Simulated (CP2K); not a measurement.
# C3H6O3 (SMILES C1OCOCO1): PBE/TZV2P-MOLOPT-PBE-GTH (core potential)

What is the energy change on altering one bond length of C3H6O3 at PBE/TZV2P-MOLOPT-PBE-GTH (core potential)? 

The calculation is run with CP2K 2026.2.

**1. The molecule**

C3H6O3 has 12 atoms, charge 0, and is taken as a singlet. As SMILES, `C1OCOCO1`. Geometry: relaxed at PBE0-D4/def2-TZVP. The six-membered ring is boat-like, not the chair, which as a rule lies lower.

Bond lengths: C1–O2 1.406 Å, O2–C3 1.406 Å, C3–O4 1.398 Å, O4–C5 1.404 Å, C1–O6 1.398 Å, C5–O6 1.404 Å, C1–H7 1.100 Å, C1–H8 1.090 Å, C3–H9 1.090 Å, C3–H10 1.100 Å, C5–H11 1.097 Å, C5–H12 1.097 Å. Some angles: C1–O2–C3 110.4°, O2–C1–O6 110.7°, O2–C3–O4 110.7°, C3–O4–C5 110.4°, O4–C5–O6 110.9°, C1–O6–C5 110.4°, O2–C1–H7 109.9°, O2–C1–H8 108.0°, O6–C1–H7 110.3°, O6–C1–H8 107.8°.

**2. A single-point energy at PBE/TZV2P-MOLOPT-PBE-GTH (core potential)**

run.inp reads:

```
&GLOBAL
 PROJECT run
 RUN_TYPE ENERGY
 PRINT_LEVEL MEDIUM
&END GLOBAL

&FORCE_EVAL
 METHOD QUICKSTEP
 &DFT
  BASIS_SET_FILE_NAME BASIS_MOLOPT_UZH
  POTENTIAL_FILE_NAME POTENTIAL_UZH
  CHARGE 0
  MULTIPLICITY 1
  &QS
   METHOD GPW
   EPS_DEFAULT 1.0E-10
  &END QS
  &MGRID
   CUTOFF 400
   REL_CUTOFF 50
   NGRIDS 4
  &END MGRID
  &POISSON
   PERIODIC NONE
   POISSON_SOLVER MULTIPOLE
  &END POISSON
  &SCF
   SCF_GUESS ATOMIC
   EPS_SCF 1.0E-06
   MAX_SCF 150
   ADDED_MOS 10
   &DIAGONALIZATION
    ALGORITHM STANDARD
   &END DIAGONALIZATION
   &MIXING
    METHOD BROYDEN_MIXING
    ALPHA 0.3
    NBUFFER 8
   &END MIXING
  &END SCF
  &XC
   &XC_FUNCTIONAL PBE
   &END XC_FUNCTIONAL
  &END XC
  &PRINT
   &MOMENTS
    PERIODIC F
    REFERENCE COM
    MAX_MOMENT 1
   &END MOMENTS
   &MO ON
    ENERGIES T
    OCCUPATION_NUMBERS T
    NDIGITS 6
    &EACH
     QS_SCF 0
    &END EACH
    ADD_LAST NUMERIC
   &END MO
   &HIRSHFELD OFF
   &END HIRSHFELD
  &END PRINT
 &END DFT
 &SUBSYS
  &CELL
   ABC [angstrom] 10.9 10.1 10.5
   PERIODIC NONE
  &END CELL
  &COORD
   C      4.307300     4.529400     6.273700
   O      5.498600     4.880100     6.933800
   C      6.390300     5.499600     6.039900
   O      6.231800     4.985300     4.749300
   C      4.978000     5.346900     4.230000
   O      4.021300     5.442300     5.253800
   H      4.392800     3.512900     5.862100
   H      3.495100     4.575900     6.998600
   H      7.404900     5.272300     6.365900
   H      6.224900     6.587100     6.039600
   H      4.714400     4.570600     3.501400
   H      5.008500     6.332100     3.748700
  &END COORD
  &KIND C
   BASIS_SET TZV2P-MOLOPT-PBE-GTH-q4
   POTENTIAL GTH-PBE-q4
  &END KIND
  &KIND O
   BASIS_SET TZV2P-MOLOPT-PBE-GTH-q6
   POTENTIAL GTH-PBE-q6
  &END KIND
  &KIND H
   BASIS_SET TZV2P-MOLOPT-PBE-GTH-q1
   POTENTIAL GTH-PBE-q1
  &END KIND
 &END SUBSYS
&END FORCE_EVAL
```

On the command line:

```
OMP_NUM_THREADS=1 cp2k.psmp -i run.inp > run.out 2>&1
```

Log:

```text
CP2K| version string:                                       CP2K version 2026.2
[...]
 GLOBAL| Method name                                                        CP2K
[...]
 GLOBAL| Run type                                                         ENERGY
[...]
 DFT| Spin restricted Kohn-Sham (RKS) calculation                            RKS
 DFT| Multiplicity                                                             1
[...]
 DFT| Charge                                                                   0
[...]
 FUNCTIONAL| PBE:
 QS| Method:                                                                 GPW
[...]
 QS| Density cutoff [a.u.]:                                                200.0
[...]
 QS| Relative density cutoff [a.u.]:                                        25.0
[...]
                             - Atoms:                                         12
[...]
                             - Spherical basis functions:                    258
[...]
 Number of electrons:                                                         36
[...]
     1 NoMix/Diag. 0.30E+00    0.9     0.82355549       -68.6178170424 -6.86E+01
[...]
    23 Broy./Diag. 0.30E+00    1.1     0.00000061       -68.6586207089  1.19E-06
  *** SCF run converged in    23 steps ***
[...]
  Overlap energy of the core charge distribution:               0.00000168644751
  Self energy of the core charge distribution:               -173.05797137842006
  Core Hamiltonian energy:                                     51.42990898984682
  Hartree energy:                                              70.96495037475158
  Exchange-correlation energy:                                -17.99551038153304
  Total energy:                                               -68.65862070890719
[...]
                     Mulliken Population Analysis
 #  Atom  Element  Kind  Atomic population                           Net charge
       1     C        1          3.446182                              0.553818
       2     O        2          6.497854                             -0.497854
       3     C        1          3.445616                              0.554384
       4     O        2          6.527074                             -0.527074
       5     C        1          3.415997                              0.584003
       6     O        2          6.527136                             -0.527136
       7     H        3          1.049392                             -0.049392
       8     H        3          0.998216                              0.001784
       9     H        3          0.998278                              0.001722
      10     H        3          1.049358                             -0.049358
      11     H        3          1.022439                             -0.022439
      12     H        3          1.022458                             -0.022458
[...]
  Dipole moment [Debye]
    X= -0.1314205E+00 Y=  0.1239507E+00 Z= -0.7060488E+00  Total=      0.7287935
 ENERGY| Total FORCE_EVAL ( QS ) energy [hartree]            -68.658620708907193
[...]
```

Run time: 27 s. Hardware: 1 thread of AMD EPYC 9R45 (Zen 5), shared host; peak memory 1.6 GiB.

**3. The distorted shape at the same level**

gas.inp reads:

```
&GLOBAL
   PROJECT gas
   RUN_TYPE ENERGY
   PRINT_LEVEL MEDIUM
&END GLOBAL

&FORCE_EVAL
   METHOD QUICKSTEP
   &DFT
      BASIS_SET_FILE_NAME BASIS_MOLOPT_UZH
      POTENTIAL_FILE_NAME POTENTIAL_UZH
      CHARGE 0
      MULTIPLICITY 1
      &QS
         METHOD GPW
         EPS_DEFAULT 1.0E-10
      &END QS
      &MGRID
         CUTOFF 400
         REL_CUTOFF 50
         NGRIDS 4
      &END MGRID
      &POISSON
         PERIODIC NONE
         POISSON_SOLVER MULTIPOLE
      &END POISSON
      &SCF
         SCF_GUESS ATOMIC
         EPS_SCF 1.0E-06
         MAX_SCF 50
         &OT ON
            MINIMIZER DIIS
            PRECONDITIONER FULL_ALL
         &END OT
         &OUTER_SCF
            EPS_SCF 1.0E-06
            MAX_SCF 5
         &END OUTER_SCF
      &END SCF
      &XC
         &XC_FUNCTIONAL PBE
         &END XC_FUNCTIONAL
      &END XC
      &PRINT
         &MOMENTS
            PERIODIC F
            REFERENCE COM
            MAX_MOMENT 1
         &END MOMENTS
         &MO_CUBES
            NLUMO 1
            NHOMO -1
            WRITE_CUBE F
         &END MO_CUBES
         &HIRSHFELD OFF
         &END HIRSHFELD
      &END PRINT
   &END DFT
   ! atoms, cell and kinds
   &SUBSYS
      ! box in angstrom
      &CELL
         ABC [angstrom] 10.9 11.3 10.5
         PERIODIC NONE
      &END CELL
      &COORD
         C      4.307300     5.739302     6.273700
         O      5.498600     6.090002     6.933800
         C      6.390300     6.709502     6.039900
         O      6.231800     6.195202     4.749300
         C      4.978000     6.556802     4.230000
         O      4.021300     6.652202     5.253800
         H      4.495400     3.502999     5.368179
         H      3.495100     5.785802     6.998600
         H      7.404900     6.482202     6.365900
         H      6.224900     7.797002     6.039600
         H      4.714400     5.780502     3.501400
         H      5.008500     7.542002     3.748700
      &END COORD
      &KIND C
         BASIS_SET TZV2P-MOLOPT-PBE-GTH-q4
         POTENTIAL GTH-PBE-q4
      &END KIND
      &KIND O
         BASIS_SET TZV2P-MOLOPT-PBE-GTH-q6
         POTENTIAL GTH-PBE-q6
      &END KIND
      &KIND H
         BASIS_SET TZV2P-MOLOPT-PBE-GTH-q1
         POTENTIAL GTH-PBE-q1
      &END KIND
   &END SUBSYS
&END FORCE_EVAL
```

On the command line:

```
OMP_NUM_THREADS=1 cp2k.psmp -i gas.inp -o gas.out
```

Log:

```text
CP2K| version string:                                       CP2K version 2026.2
[...]
 GLOBAL| Method name                                                        CP2K
[...]
 GLOBAL| Run type                                                         ENERGY
[...]
 DFT| Spin restricted Kohn-Sham (RKS) calculation                            RKS
 DFT| Multiplicity                                                             1
[...]
 DFT| Charge                                                                   0
[...]
 FUNCTIONAL| PBE:
 QS| Method:                                                                 GPW
[...]
 QS| Density cutoff [a.u.]:                                                200.0
[...]
 QS| Relative density cutoff [a.u.]:                                        25.0
[...]
                             - Atoms:                                         12
[...]
                             - Spherical basis functions:                    258
[...]
 Number of electrons:                                                         36
[...]
     1 OT DIIS     0.15E+00    1.0     0.10898639       -65.3530165930 -6.54E+01
[...]
    26 OT DIIS     0.15E+00    0.9     0.00000095       -68.5201541661 -4.03E-10
  *** SCF run converged in    26 steps ***
[...]
  Overlap energy of the core charge distribution:               0.00000144100484
  Self energy of the core charge distribution:               -173.05797137842006
  Core Hamiltonian energy:                                     50.93512008462464
  Hartree energy:                                              71.37369200523241
  Exchange-correlation energy:                                -17.77099631849246
  Total energy:                                               -68.52015416605063
[...]
                     Mulliken Population Analysis
 #  Atom  Element  Kind  Atomic population                           Net charge
       1     C        1          3.548677                              0.451323
       2     O        2          6.451400                             -0.451400
       3     C        1          3.432132                              0.567868
       4     O        2          6.508486                             -0.508486
       5     C        1          3.398560                              0.601440
       6     O        2          6.507027                             -0.507027
       7     H        3          1.148245                             -0.148245
       8     H        3          0.963144                              0.036856
       9     H        3          0.985337                              0.014663
      10     H        3          1.040095                             -0.040095
      11     H        3          0.992797                              0.007203
      12     H        3          1.024098                             -0.024098
[...]
  Dipole moment [Debye]
    X=  0.5480826E+00 Y=  0.2967269E+01 Z= -0.2481184E+00  Total=      3.0276463
[...]
 WARNING : did not converge in ot_eigensolver
 number of iterations          299  exceeded maximum
 current gradient / target gradient   2.2154548571363605E-004  /    1.0000000000000001E-005
[...]
 HOMO - LUMO gap [eV] :    2.064776
 ENERGY| Total FORCE_EVAL ( QS ) energy [hartree]            -68.520154166050631
[...]
```

Wall time 29 s (1 thread of AMD EPYC 9R45 (Zen 5), shared host); peak memory 1 GiB.

**4. Summary of results**

Level: PBE/TZV2P-MOLOPT-PBE-GTH (core potential).

| quantity | value |
| --- | --- |
| first shape: total energy | -68.65862 Eh |
| first shape: dipole moment | 0.73 D |
| first shape: HOMO energy | -6.01 eV |
| first shape: LUMO energy | 0.94 eV |
| first shape: HOMO–LUMO gap | 6.95 eV |
| distorted shape: total energy | -68.52015 Eh |
| distorted shape: dipole moment | 3.03 D |
| distorted shape: HOMO energy | -5.28 eV |
| distorted shape: LUMO energy | -3.22 eV |
| distorted shape: HOMO–LUMO gap | 2.06 eV |
| energy change with the C1–H7 bond stretched from 1.100 to 2.420 Å | 3.768 eV |

In words: One bond (distorted shape) is far stretched, which a spin-restricted single reference describes badly; a broken-symmetry solution may lie lower. With the C1–H7 bond stretched from 1.100 to 2.420 Å the energy rises by 3.77 eV (364 kJ/mol). The first shape isn't relaxed at this level, so the change isn't measured from a minimum. A restricted reference can't describe the breaking bond well at this length.
